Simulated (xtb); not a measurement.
CH₃S, quartet, geometry from GFN2-xTB of the parent state (a higher spin typed on purpose: this radical's ground state is a doublet, so the quartet is an excited state).

xtb was given this input:
```
$ xtb mol.xyz --gfn 0 --chrg 0 --uhf 3 --json

# file mol.xyz
5

C      0.01437225     1.10467196     0.00732222
S     -0.00894335    -0.68739846    -0.00455636
H      1.04719307     1.44329523     0.02596812
H     -0.50936900     1.45780609     0.89203890
H     -0.48096403     1.46924225    -0.88903858
```

Q: What does this run give for the total energy, partial charges in atom order?

A: 
```yaml
total_energy: -6.7938 Eh
partial_charges_in_atom_order: C1 -0.28, S2 -0.10, H3 0.13, H4 0.13, H5 0.13
```
